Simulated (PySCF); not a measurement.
**Structure revision by computed shifts**

A compound C14H10 gives the data below (simulated from a calculation) and was assigned the structure `c1ccc2c(c1)ccc1ccccc12`.

$^{13}$C{$^{1}$H} NMR (computed): δ 139.1 (CH, 4C), 134.0 (CH, 4C), 133.7 (CH, 2C), 129.7 (C, 2C), 98.5 (C, 2C).

$^{1}$H NMR (300 MHz, computed): δ 7.53 (m, 4H), 7.32 (m, 4H), 7.25 (m, 2H).

PySCF calculation with coordinates at the PBE0-D3(BJ)/def2-SVP level, NMR shieldings at B3LYP/pcSseg-1/GIAO and J couplings at B3LYP/pcJ-1 (without the spin–dipole term); single conformer, one averaged value for each set of equivalent atoms, isolated molecule, no relativistic terms.

Shifts are taken against calculated references (same method and geometry level): $^{1}$H, $^{13}$C against TMS.

Q: Compare with the shifts computed for the proposed structure, pairing carbons in order of shift.

A: Mapped SMILES: `[cH:1]1[cH:2][cH:3][c:4]2[c:5]([cH:6]1)[cH:7][cH:8][c:9]1[cH:10][cH:11][cH:12][cH:13][c:14]21`. Hydrogens are named by the atom that carries them.

| atom | computed for proposal | given list | difference |
| --- | --- | --- | --- |
| C5 | 137.0 | 139.1 | -2.1 |
| C9 | 137.0 | 139.1 | -2.1 |
| C4 | 135.1 | 139.1 | -4.0 |
| C14 | 135.1 | 139.1 | -4.0 |
| C6 | 134.6 | 134.0 | +0.6 |
| C10 | 134.6 | 134.0 | +0.6 |
| C7 | 133.2 | 134.0 | -0.8 |
| C8 | 133.2 | 134.0 | -0.8 |
| C1 | 132.3 | 133.7 | -1.4 |
| C11 | 132.3 | 133.7 | -1.4 |
| C2 | 132.1 | 129.7 | +2.4 |
| C12 | 132.1 | 129.7 | +2.4 |
| C3 | 127.8 | 98.5 | +29.3 |
| C13 | 127.8 | 98.5 | +29.3 |

The rms difference is 11.3 ppm and the largest +29.3 ppm at C3 (aromatic CH). The proposal also would give 7 carbon signals, not 5. The carbon types in order of shift don't match either: C, C, C, C, CH, CH, CH, CH, CH, CH, CH, CH, CH, CH for the proposal against CH, CH, CH, CH, CH, CH, CH, CH, CH, CH, C, C, C, C in the data. The proposal doesn't fit.

Q: Which isomer fits?

A: `C1(C#CC2=CC=CC=C2)=CC=CC=C1`.

Carbon types of the structure: 4 × C, 10 × CH, which accounts for all hydrogens. δC 139.1, 134.0, 133.7: aromatic CH; the aromatic region. δC 129.7: substituted aromatic carbon. δC 98.5: alkyne carbon; the triple bond shields along its axis, which puts it between sp3 and sp2 carbons. δH 7.53, 7.32, 7.25: hydrogen on an aromatic CH; the ring current deshields protons in the ring plane.

The data come from this structure; uniqueness wasn't tested.

Splittings below 1 Hz are ignored in the labels, and close J values are merged. Couplings among chemically equivalent protons are left out too, so labels in AA′BB′ or AA′XX′ sets are apparent multiplicities. Unscaled 3J(H,H) at this level run about 10 % above measured values. Shifts are as computed. Against solution values, carbons near 30 ppm lie about +2 ppm off and those near 130 ppm about +6 ppm (rms about the fit 1.1 ppm; single classes can miss by 10 ppm). Of 1328 compounds with measured shifts, 309 miss one by over three times the rms of a fit or turn the order of signals round; such compounds aren't used in these exercises. Signals without a measured value on file couldn't be tested in this way.

Wall times with 24 atoms in the input: B3LYP/pcSseg-1 NMR shielding (2 runs), 35 to 61 s each; B3LYP/pcJ-1 indirect spin-spin coupling, 2.7 min. They ran on 2 threads of Intel Xeon 6975P-C or Intel Xeon Platinum 8259CL. Each time covers all that its run computed. The hosts were shared with other jobs, which can slow a run.
